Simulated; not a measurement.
# Si3H6: search for a transition state

Wanted: the transition state of a 1,2-shift (form Si1–Si3 and break Si1–Si2). The guess is relaxed with those distances held, a saddle search follows, and vibrations and two downhill relaxations check it.

Program: an electronic-structure code, Gaussian basis. Level of theory: PBE0-D4, def2-SVP first, then def2-TZVP. These are calculated values, not measurements.

53 further runs of the same task are left out: 1 that didn't finish, 52 set aside as unsound or not needed.

## Step 1: The starting structure

The guess: 9 atoms, charge 0, spin multiplicity 1.

Atoms are counted from 1 here; the program's logs count them from 0.

Bond lengths: Si1–H5 1.466 Å, Si1–H6 1.463 Å, Si1–H7 1.464 Å, Si2–Si3 2.231 Å, Si2–H8 1.480 Å, Si2–H9 1.481 Å, Si3–H4 1.507 Å. Angles: H5–Si1–H6 105.3°, H5–Si1–H7 104.8°, H6–Si1–H7 106.7°, Si3–Si2–H8 111.9°, Si3–Si2–H9 148.6°, H8–Si2–H9 99.4°, Si2–Si3–H4 100.9°.

Geometry (Å):

```
Si   -0.21900    0.62160    1.02410
Si    0.40720   -1.18290   -0.82870
Si    0.50910    0.89220   -1.64040
H    -0.89900    1.07020   -2.14620
H    -0.59970   -0.28820    2.10830
H     0.84650    1.45700    1.57890
H    -1.38170    1.49160    0.84080
H     1.72760   -1.65600   -0.35770
H    -0.39110   -2.40560   -0.57910
```

Distances that are to change: Si1–Si3 2.78 Å, Si1–Si2 2.66 Å.

## Step 2: Constrained relaxation of the guess

The input, hold/in.yaml:

```yaml
crystal:
  periodic: [false, false, false]
  atoms:
    - {symbol: Si, position_ang: [-0.219000, 0.621600, 1.024100]}
    - {symbol: Si, position_ang: [0.407200, -1.182900, -0.828700]}
    - {symbol: Si, position_ang: [0.509100, 0.892200, -1.640400]}
    - {symbol: H, position_ang: [-0.899000, 1.070200, -2.146200]}
    - {symbol: H, position_ang: [-0.599700, -0.288200, 2.108300]}
    - {symbol: H, position_ang: [0.846500, 1.457000, 1.578900]}
    - {symbol: H, position_ang: [-1.381700, 1.491600, 0.840800]}
    - {symbol: H, position_ang: [1.727600, -1.656000, -0.357700]}
    - {symbol: H, position_ang: [-0.391100, -2.405600, -0.579100]}
basis:
  gaussian: {orbitals: def2-SVP}
hamiltonian: {xc: pbe0, dispersion: d4}
relax: {f_tol: 0.08, max_steps: 120, escape_saddle: false, constraints: [{distance: [0, 2]}, {distance: [0, 1]}]}
```

Launch:

```console
$ dft run in.yaml --threads 2 --pin off --events-out ev --progress --plain --max-ram 4352MiB
```

After this run come: A starting Hessian; Saddle search in the small basis; Saddle search in triple zeta; Vibrations at the point found; Relaxing after a step of 0.30 Å one way along the mode; Relaxing after a step of 0.30 Å the other way along the mode.

Before running it: what results should come out? Wanted: imaginary mode; barrier from the start side; barrier from the end side; energy of the step; pairs that change; zero-point energy at the saddle.

As calculated:

```
                       quantity                            value
                 imaginary mode                        146i cm⁻¹
    barrier from the start side                         0.299 eV
      barrier from the end side                         0.018 eV
             energy of the step                        +0.282 eV
              pairs that change  Si1–Si2 loosened, Si3–H7 broken
zero-point energy at the saddle                         1.316 eV
```

What this shows: The point has a single imaginary mode (146i cm⁻¹), as a transition state must. It joins the planned start and end. A bond meant to break is only loosened at the end: the products stay bound as an adduct. At PBE0-D4/def2-TZVP the electronic barrier is 0.299 eV, about 12 kT at 298 K, and the step runs 0.282 eV uphill. A step off the saddle overshot and began above it in energy, so the link to its end is likely but not proven. Lower complexes than these ends may exist.

Time and hardware: 60 of the runs behind this (inputs of 9 atoms) took 2.4 s to 3 min of wall time each (median 10 s), on 2 threads of Arm Neoverse N1. Of these: PBE0-D4/def2-TZVP (2 runs), 55 to 57 s each; PBE0-D4/def2-SVP (2 runs), 25 to 88 s each; PBE0-D4/def2-TZVP vibrational analysis (3 runs), 3 min each. This isn't a like-for-like benchmark. The hosts were shared, and the program was a development build.
